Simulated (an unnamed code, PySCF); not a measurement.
Wanted: the gas-phase enthalpy of formation of C=C(F)F [1,1-difluoroethene] at 298 K. Reaction (SMILES): C=C(F)F [1,1-difluoroethene] + 2 C (CH4) -> C=C (C2H4) + 2 CF (CH3F) [fluoromethane]; bond separation energy.

Structures are relaxed separately at B3LYP-D3(BJ)/def2-TZVP in the unnamed code. Correlated levels leave the core frozen unless marked. Open shells are spin-unrestricted. Spin-orbit coupling is left out. No relativistic terms. CBS marks a two-point X^-3 extrapolation of the correlation energy; Hartree-Fock from the larger set. [CCSD(T)-MP2]/basis is that difference in the basis named. Thermal terms are rigid-rotor harmonic-oscillator values from B3LYP-D3(BJ) frequencies (unnamed code or PySCF) at 298.15 K and 1 atm. 1 Eh = 627.5095 kcal/mol. PBE is always shown; the other two functionals were drawn at random. The atomisation route leaves out scalar relativity and anharmonic zero-point terms, the atoms' spin-orbit terms, and in the frozen-core level the core correlation. Atomic data: G2/97 table in ASE.

Tabulated enthalpies of formation of the partners: C (CH4) -17.8 kcal/mol, ATcT 1.112; C=C (C2H4) 12.6 kcal/mol, ATcT 1.112; CF (CH3F) -56.5 kcal/mol, ATcT 1.112.

| level | computed ΔH of the reaction (kcal/mol) | ΔHf by atomisation and measured atoms (kcal/mol) |
|---|---|---|
| PBE/def2-TZVPD (unnamed code) | 22.2 | -108.7 |
| PBE0-D4/def2-TZVPD (unnamed code + dftd4) | 21.7 | -89.3 |
| wB97M-V/def2-TZVPD (unnamed code) | 20.5 | -86.0 |
| RI-MP2/CBS(aug-cc-pVTZ,aug-cc-pVQZ)+[CCSD(T)-MP2]/aug-cc-pVTZ (unnamed code) | 18.7 | -84.0 |

Task: Derive ΔHf from the reaction at each level, and compare how far the levels part by the two routes.

Result: 
The partners sum to -64.8 kcal/mol (products minus other reactants), so ΔHf = (-64.8 - ΔH):
- PBE/def2-TZVPD: -87.0 by the reaction, -108.7 by atomisation
- PBE0-D4/def2-TZVPD: -86.5 by the reaction, -89.3 by atomisation
- wB97M-V/def2-TZVPD: -85.3 by the reaction, -86.0 by atomisation
- RI-MP2/CBS(aug-cc-pVTZ,aug-cc-pVQZ)+[CCSD(T)-MP2]/aug-cc-pVTZ: -83.5 by the reaction, -84.0 by atomisation
All levels span 3.5 kcal/mol by the reaction and 24.7 by atomisation; without PBE they span 3.0 and 5.3.
